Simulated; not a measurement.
A made-up structure of C3H4N (charge -1), singlet:

| atom | x (Å) | y (Å) | z (Å) |
| --- | --- | --- | --- |
| C1 | -0.1152 | 1.8502 | -0.9347 |
| C2 | 0.5927 | -0.4172 | -0.4833 |
| N3 | -0.1772 | 0.7174 | -0.2001 |
| C4 | 0.4834 | -1.4484 | 0.2500 |
| H5 | -0.8309 | 2.5651 | -0.4739 |
| H6 | -0.7756 | 0.5778 | 0.6140 |
| H7 | 1.0800 | -2.3367 | 0.0358 |
| H8 | -0.2011 | -1.4951 | 1.1155 |

It is relaxed with PBE-D4/def2-SVPD and then PBE0-D4/def2-TZVPD. Atoms count as bonded within 1.22 times the sum of their covalent radii (H–H: 0.88 Å). The end point is not checked to be a true minimum.

(1) Does its bonding change? (Judge from chemistry; the calculation decides.)

Results:

(1) The calculation gives: No: no bond forms or breaks.

Where it ends: The first stage lowers the energy by 0.47 eV in 5 steps. It ends as C₃H₄N ([CH][NH][C][CH2]), total charge -1:
```xyz
8
angstrom
C -0.1565 1.8661 -0.8933
C 0.7051 -0.4177 -0.6206
N -0.1046 0.7110 -0.2854
C 0.4779 -1.4241 0.2427
H -0.9092 2.4578 -0.3155
H -0.7048 0.5462 0.5456
H 0.9938 -2.3778 0.1653
H -0.2453 -1.3484 1.0846
```

Labels in which every atom is bracketed show which atoms are joined, not bond orders.

For scale, one of the runs: PBE0-D4/def2-TZVPD relaxation, 184 basis functions, launched by `dft run in.yaml --threads 2 --pin off --events-out ev --progress --plain --max-ram 4352MiB`. Hardware: 2 CPU threads of an Arm Neoverse V1, shared host. Wall time about 25 s.
